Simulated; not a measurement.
Program: an electronic-structure code. Geometries: PBE0-D4/def2-TZVP. ΔE: electronic, gas phase. CCSD(T)/CBS adds triple-zeta CCSD(T) − MP2 to the extrapolated MP2 energy (def2 sets, frozen cores). This one scheme is used for every species, atoms too. Functionals use def2-TZVPP. HSE06 is defined as in plane-wave codes. No spin–orbit coupling; open shells (•) take unrestricted orbitals. Spin–orbit coupling would lower the free atoms: a little for C, O, S. Each species was taken in one conformer, which may not be the lowest.

Consider the atomization: `OCSP` → C• + 5 H• + O• + P• + S•.

`OCSP`:

```xyz
9

O    -1.458   -0.447   -0.603
C    -0.149   -0.901   -0.659
S     0.726   -0.977    0.945
P     0.985    1.033    1.472
H    -1.451    0.481   -0.351
H     0.473   -0.310   -1.341
H    -0.178   -1.936   -1.005
H    -0.350    1.509    1.330
H     1.403    1.548    0.212
```

| level | ΔE (kJ/mol) | difference from CCSD(T)/CBS |
| --- | --- | --- |
| PBE-D4 | 3020.6 | 76.5 |
| revPBE-D4 | 2946.3 | 2.2 |
| BLYP-D4 | 2956.3 | 12.2 |
| r2SCANh-D4 | 2927.2 | -16.9 |
| ωB97X-V | 2970.3 | 26.2 |
| revPBE | 2884.8 | -59.3 |
| r2SCAN | 2946.8 | 2.7 |
| HSE06 | 2934.7 | -9.4 |
| CAM-B3LYP | 2932.3 | -11.8 |
| CCSD(T)/def2-SVP | 2693.5 | -250.6 |
| SCS-MP2/def2-TZVPP | 2875.0 | -69.1 |
| CCSD/def2-TZVPP | 2788.4 | -155.7 |
| CCSD(T)/def2-TZVPP | 2842.9 | -101.2 |
| MP2/def2-QZVPP | 2934.5 | -9.6 |
| SCS-MP2/def2-QZVPP | 2941.2 | -2.9 |
| HF/CBS(def2) | 1988.2 | -955.9 |
| CCSD(T)/CBS | 2944.1 | 0 |

(1) What do rigid-rotor, harmonic-oscillator terms from PBE0-D4/def2-TZVP frequencies (298.15 K, 1 bar) make of the CCSD(T)/CBS value? (An estimate is asked.)

Largest T1 diagnostic among the species: 0.013.

Results:

(1) The program gave: ΔZPE = -163.4 kJ/mol, ΔH = +2818.3 kJ/mol, ΔS = 903 J/(mol·K), ΔG = +2549.2 kJ/mol. Open shells count their whole term as degenerate.

Leaving LDA and LC-ωPBE aside and taking each functional with its dispersion term where it has one, the values, not all of them listed here, spread over 183.0 kJ/mol, from BHLYP-D4 to PBE-D4. LDA lies +445.9 kJ/mol from PBE without D4, its usual overbinding. From r2SCAN to r2SCAN0 (25 % exact exchange), in def2-TZVPP and without D4, ΔE moves by −59.7 kJ/mol: exact exchange takes away binding that semilocal exchange gives to molecules.

For atomizations the MP2-based limit and the directly extrapolated one differ by several kJ/mol either way, and by 10 to 25 for some Ge, Se and Sn compounds, so smaller differences from it don't rank the levels.

Wall times of runs on species here (9 atoms): revPBE-D4/def2-TZVPP single point, 4.3 s; CCSD(T)/def2-SVP single point, 5.5 s; BHLYP-D4/def2-TZVPP single point, 6.5 s; r2SCANh-D4/def2-TZVPP single point, 9.5 s; PBE0-D4/def2-TZVP relaxation, 86 s; PBE0-D4/def2-TZVP vibrational analysis, 4.5 min. They ran on 2 threads of Intel Xeon Platinum 8259CL. The hosts were shared with other jobs. The program was a development build.
